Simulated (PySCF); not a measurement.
Mapped SMILES: `[CH3:1][C:2]1=[CH:3][CH2:4][C:5]1=[O:6]` (H(Xn): hydrogen on atom n).

Geometry: PBE0-D3(BJ)/def2-SVP; GIAO shifts from PySCF, gas phase, non-relativistic, averaged over equivalent atoms.

At PBE0/6-31G* (96 basis functions, 6.9 s wall time on 1 thread of an Arm Neoverse V1, shared host):
```json
{"atoms": "C5", "δ (ppm)": "177.5"}
{"atoms": "C3", "δ (ppm)": "150.4"}
{"atoms": "C2", "δ (ppm)": "147.2"}
{"atoms": "C4", "δ (ppm)": "46.0"}
{"atoms": "C1", "δ (ppm)": "12.0"}
{"atoms": "O6", "δ (ppm)": "530.0"}
{"atoms": "H(C3)", "δ (ppm)": "7.63"}
{"atoms": "H(C4)", "δ (ppm)": "2.86"}
{"atoms": "H(C1)", "δ (ppm)": "1.65"}
```

Chemical shifts δ = σref − σ; 13C (σref 194.14), 1H (σref 31.96) against TMS; H2O for 17O (σref 324.18), all at this level.

Predict the values at PBE0/cc-pVDZ on the same geometry.

Answers


| atoms | δ at PBE0/cc-pVDZ | change |
| --- | --- | --- |
| C5 | 184.1 | +6.6 |
| C3 | 155.3 | +4.9 |
| C2 | 153.7 | +6.5 |
| C4 | 47.3 | +1.3 |
| C1 | 12.1 | +0.1 |
| O6 | 563.7 | +33.7 |
| H(C3) | 7.77 | +0.14 |
| H(C4) | 2.91 | +0.05 |
| H(C1) | 1.62 | -0.03 |

Chemical shifts δ = σref − σ; TMS for 13C (σref 196.75), 1H (σref 31.29); 17O (σref 343.34) against H2O, all at this level.

The largest change is at O6 (ketone oxygen). Cost: 114 basis functions, 8.9 s wall time on 1 thread of an Arm Neoverse V1, shared host. The order of the carbon signals is the same at both levels.

Unscaled 17O shifts of doubly bonded oxygen tend to come out too high, by tens of ppm or more. Experimental scales use liquid or dissolved standards, which lie at an offset from isolated H2O (liquid H2O: subtract about 36 ppm).
